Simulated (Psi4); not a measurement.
# BH2O (SMILES B[O]): UB3LYP/cc-pVDZ (sweep point 5)

Aim: the vertical doublet–quartet gap of BH2O at UB3LYP/cc-pVDZ (sweep point 5), from 2 runs. 

Program for the calculation: Psi4 1.11.

4 further runs of the same task are left out: 4 set aside as unsound or not needed.

### Step 1. The system as given

BH2O: 4 atoms, total charge 0, spin state doublet. As SMILES, `B[O]`. The coordinates come from a PBE0-D4/def2-TZVP relaxation.

Bond lengths: B1–O2 1.281 Å, B1–H3 1.211 Å, B1–H4 1.211 Å. Angles: O2–B1–H3 119.9°, O2–B1–H4 119.9°, H3–B1–H4 120.2°.

### Step 2. A single-point energy at UB3LYP/cc-pVDZ (sweep point 5)

calc.inp reads:

```
memory 1.6 GB

molecule system {
  0 2
  B     -0.001100    -0.010300    -0.015100
  O      1.025300    -0.340800     0.676900
  H     -1.052600    -0.587700     0.151600
  H      0.083900     0.878500    -0.833600
  symmetry c1
}

set basis cc-pVDZ
set reference uks
set puream true
set scf_type pk
set dft_radial_points 75
set dft_spherical_points 302
set maxiter 150

energy("b3lyp")
```

The run is started by

```bash
psi4 -n 1 calc.inp calc.out
```

calc.out:

```text
[...]
  Running in c1 symmetry.
[...]
  Nuclear repulsion =   25.066185915136671
[...]
  Multiplicity = 2
[...]
  Nalpha       = 8
  Nbeta        = 7
[...]
    Number of basis functions: 38
[...]
   @UKS iter   1:  -101.13075142596780   -4.95930e-01   1.33472e-02 DIIS/ADIIS
[...]
   @UKS iter   9:  -101.25382350104411   -1.67518e-08   5.48677e-07 DIIS
[...]
   @S^2 Observed:                7.575591890E-01
[...]
    Orbital Energies [Eh]
    ---------------------
    Alpha Occupied:
       1A    -19.206617     2A     -6.787135     3A     -1.032025
       4A     -0.517698     5A     -0.467156     6A     -0.427709
       7A     -0.388036     8A     -0.324902
    Alpha Virtual:
       9A     -0.016009    10A      0.109331    11A      0.127637
      12A      0.204895    13A      0.234563    14A      0.301256
      15A      0.301583    16A      0.513527    17A      0.564868
      18A      0.604358    19A      0.630391    20A      0.812620
      21A      0.826821    22A      0.983798    23A      0.997506
      24A      1.044206    25A      1.152733    26A      1.286968
[...]
  @UKS Final Energy:  -101.25382350104411
   => Energetics <=
    Nuclear Repulsion Energy =             25.0661859151366713
    One-Electron Energy =                -187.1000464638437961
    Two-Electron Energy =                  71.5728647311441222
    DFT Exchange-Correlation Energy =     -10.7928276834810912
    Empirical Dispersion Energy =           0.0000000000000000
    VV10 Nonlocal Energy =                  0.0000000000000000
    Total Energy =                       -101.2538235010441099
[...]
 Multipole Moments:
 ------------------------------------------------------------------------------------
     Multipole            Electronic (a.u.)      Nuclear  (a.u.)        Total (a.u.)
 ------------------------------------------------------------------------------------
 L = 1.  Multiply by 2.5417464519 to convert [e a0] to [Debye]
 Dipole X            :          0.9787867           -1.3939566           -0.4151699
 Dipole Y            :         -0.3153552            0.4490229            0.1336677
 Dipole Z            :          0.6600827           -0.9399742           -0.2798916
 Magnitude           :                                                    0.5182397
[...]
```

Wall time 4.2 s (1 thread of AMD EPYC 7R43 (Zen 3), shared host); peak memory 0.33 GiB.

### Step 3. The quartet at the same level

input.in reads:

```
memory 1.6 GB

molecule {
  0 4
  B     -0.001100    -0.010300    -0.015100
  O      1.025300    -0.340800     0.676900
  H     -1.052600    -0.587700     0.151600
  H      0.083900     0.878500    -0.833600
  symmetry c1
}

set basis cc-pVDZ
set reference uks
set puream true
set scf_type pk
set dft_radial_points 75
set dft_spherical_points 302
set maxiter 150

energy('b3lyp')
print_variables()
```

The run is started by

```bash
psi4 -n 1 input.in input.out
```

input.out:

```text
[...]
  Running in c1 symmetry.
[...]
  Nuclear repulsion =   25.066185915136671
[...]
  Multiplicity = 4
[...]
  Nalpha       = 9
  Nbeta        = 6
[...]
    Number of basis functions: 38
[...]
   @UKS iter   1:  -100.94679976587292   -3.11978e-01   7.46724e-03 DIIS/ADIIS
[...]
   @UKS iter   8:  -101.00527543934676   -3.64649e-09   2.91247e-07 DIIS
[...]
   @S^2 Observed:                3.757003184E+00
[...]
    Orbital Energies [Eh]
    ---------------------
    Alpha Occupied:
       1A    -19.297061     2A     -6.767513     3A     -1.126553
       4A     -0.565843     5A     -0.530322     6A     -0.510800
       7A     -0.468680     8A     -0.353862     9A     -0.125425
    Alpha Virtual:
      10A      0.101738    11A      0.108891    12A      0.194899
      13A      0.226513    14A      0.272392    15A      0.293435
      16A      0.492258    17A      0.548494    18A      0.586908
      19A      0.606789    20A      0.772005    21A      0.781908
      22A      0.894962    23A      0.971598    24A      1.006231
      25A      1.138358    26A      1.249795    27A      1.516751
[...]
  @UKS Final Energy:  -101.00527543934676
   => Energetics <=
    Nuclear Repulsion Energy =             25.0661859151366713
    One-Electron Energy =                -186.2656357121818758
    Two-Electron Energy =                  70.9666545233976365
    DFT Exchange-Correlation Energy =     -10.7724801656992071
    Empirical Dispersion Energy =           0.0000000000000000
    VV10 Nonlocal Energy =                  0.0000000000000000
    Total Energy =                       -101.0052754393467609
[...]
 Multipole Moments:
 ------------------------------------------------------------------------------------
     Multipole            Electronic (a.u.)      Nuclear  (a.u.)        Total (a.u.)
 ------------------------------------------------------------------------------------
 L = 1.  Multiply by 2.5417464519 to convert [e a0] to [Debye]
 Dipole X            :          1.5041025           -1.3939566            0.1101458
 Dipole Y            :         -0.4844168            0.4490229           -0.0353938
 Dipole Z            :          1.0141625           -0.9399742            0.0741883
 Magnitude           :                                                    0.1374363
[...]
```

It took 3.6 s on 1 thread of AMD EPYC 7R43 (Zen 3), shared host; peak memory 0.32 GiB.

### Step 4. Outcome

At UB3LYP/cc-pVDZ (sweep point 5):

| quantity | value |
| --- | --- |
| doublet: total energy | -101.25382 Eh |
| doublet: dipole moment | 1.32 D |
| doublet: HOMO energy (highest over α and β) | -8.84 eV |
| doublet: LUMO energy (lowest over α and β) | -4.68 eV |
| doublet: ⟨S²⟩ | 0.758 |
| quartet: total energy | -101.00528 Eh |
| quartet: dipole moment | 0.35 D |
| quartet: HOMO energy (highest over α and β) | -3.41 eV |
| quartet: ⟨S²⟩ | 3.757 |
| vertical energy of the quartet above the doublet | 6.763 eV |

In words: At this shape the quartet lies 6.76 eV (156 kcal/mol) above the doublet.
